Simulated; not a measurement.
## Computed against measured: atomisation enthalpy at 298 K

8 molecules with oxygen; the atomisation enthalpy at 298 K in kJ/mol, computed less measured. Shapes, held fixed at every level: PBE0-D4/def2-TZVP. Flexible molecules stand in one conformer, not always the lowest. Thermal terms are harmonic and unscaled (PBE0-D4/def2-TZVP); the spin-orbit lowering of the free atoms is taken from their spectra. Programs: an electronic-structure code. Measured values: Active Thermochemical Tables, CRC Handbook of Chemistry and Physics.

Levels: A = SPW92/def2-TZVPP; B = MP2/def2-TZVPP; C = CCSD(T)/def2-TZVPP.

```json
{"molecule": "C2HO (ethynyloxy radical)", "from tabulated heats": "1723", "A": "+361", "B": "+4", "C": "-64"}
{"molecule": "C2H6OS (dimethyl sulfoxide)", "from tabulated heats": "3419", "A": "+565", "B": "-53", "C": "-113"}
{"molecule": "C3H8O (methoxyethane)", "from tabulated heats": "4360", "A": "+639", "B": "-60", "C": "-103"}
{"molecule": "C3H8O2 (SMILES CC(O)CO)", "from tabulated heats": "4823", "A": "+769", "B": "-47", "C": "-128"}
{"molecule": "C4H10O (diethyl ether)", "from tabulated heats": "5549", "A": "+797", "B": "-82", "C": "-137"}
{"molecule": "C4H9NO (SMILES CC(C)C(N)=O)", "from tabulated heats": "5834", "A": "+923", "B": "-61", "C": "-161"}
{"molecule": "C4H9NO (SMILES CC(=O)N(C)C)", "from tabulated heats": "5779", "A": "+936", "B": "-63", "C": "-161"}
{"molecule": "C4H10OS (diethyl sulfoxide)", "from tabulated heats": "5779", "A": "+889", "B": "-87", "C": "-173"}
```

Q: Which level does best on this set, which worst, and which err to one side?

A: 
```tsv
level	kind	mean error	mean absolute error	worst case
SPW92/def2-TZVPP	LDA	+734.9	734.9	C4H9NO (dimethylacetamide)
MP2/def2-TZVPP	perturbation theory	-56.1	57.1	C4H10OS
CCSD(T)/def2-TZVPP	coupled cluster or CI	-130.0	130.0	C4H10OS
```

On this set MP2/def2-TZVPP has the smallest mean absolute error and SPW92/def2-TZVPP the largest. SPW92/def2-TZVPP is too high in 8 of 8; MP2/def2-TZVPP is too low in 7 of 8; CCSD(T)/def2-TZVPP is too low in 8 of 8. Heats of the atoms come from ATcT where it has them. For SPW92/def2-TZVPP and CCSD(T)/def2-TZVPP the error tends to grow with the atomisation enthalpy. Correlated wave functions converge slowly with the basis. Spin contamination: C2HO (⟨S²⟩ up to 0.81). Open shells run unrestricted. The set is small.

Cost: 24 timed runs behind this (inputs of 4 to 16 atoms) took 0.85 s to 5.4 min of wall time each (median 20 s), on 2 to 4 threads of various AMD EPYC, Arm Neoverse and Intel Xeon processors (where recorded), plus one NVIDIA H100 GPU for 9 of the runs. For example: CCSD(T)/def2-TZVPP single point (8 runs), 7.5 s to 3.8 min each on 2 to 4 threads, plus one NVIDIA H100 GPU for 3 of the runs; PBE0-D4/def2-TZVP vibrational analysis (8 runs), 19 s to 5.4 min each on 2 to 4 threads, plus one NVIDIA H100 GPU for 3 of the runs. The times give a sense of scale, and aren't a controlled comparison. Some hosts and some GPUs were shared, and the program was a development build.
